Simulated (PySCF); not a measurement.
Geometries of 2 isomers of C4H5O (doublet state), from PBE0-D3(BJ)/def2-SVP geometry optimisation, gas phase (PySCF). One conformer each, no zero-point energy, no frequencies.

Problem. Which is lower in electronic energy at this level?
A.
```xyz
10
angstrom
O      2.303   -0.599    0.181
C      1.143   -0.256    0.142
C      0.310    0.647    0.921
C     -0.898    0.371    0.080
C     -0.046   -0.611   -0.769
H      0.494    1.295    1.783
H     -1.287    1.249   -0.465
H     -1.749   -0.080    0.620
H      0.094   -0.338   -1.825
H     -0.346   -1.669   -0.713
```
B.
```xyz
10
angstrom
C      2.907    0.230    0.346
C      1.778   -0.174    0.153
C      0.396   -0.581   -0.069
C     -0.612    0.546    0.184
O     -1.929    0.112    0.016
H      0.289   -0.943   -1.107
H      0.145   -1.431    0.586
H     -0.515    0.887    1.226
H     -0.363    1.412   -0.459
H     -2.080   -0.048   -0.921
```

Solution. A. That is `O=C1[CH]CC1` [radical], 78.7 kcal/mol below the other.

| SMILES | atoms numbered as above | E (Eh) | relative (kcal/mol) | relative (kJ/mol) | dipole (D) | ⟨S²⟩ |
| --- | --- | --- | --- | --- | --- | --- |
| O=C1[CH]CC1 | [O:1]=[C:2]1[CH:3][CH2:4][CH2:5]1 | -230.14744 | 0.0 | 0.0 | 3.22 | 0.765 |
| [C]#CCCO | [C:1]#[C:2][CH2:3][CH2:4][OH:5] | -230.02201 | 78.7 | 329.3 | 1.58 | 0.789 |

As drawn, the lower has a four-membered ring, which the higher lacks; the higher has an O–H bond, which the lower lacks.

Run times: of two timed runs behind this (PBE0-D3(BJ)/def2-SVP geometry optimisation; inputs of 10 atoms), the shorter took 35 s of wall time and the longer 45 s, on one thread (processor not recorded).
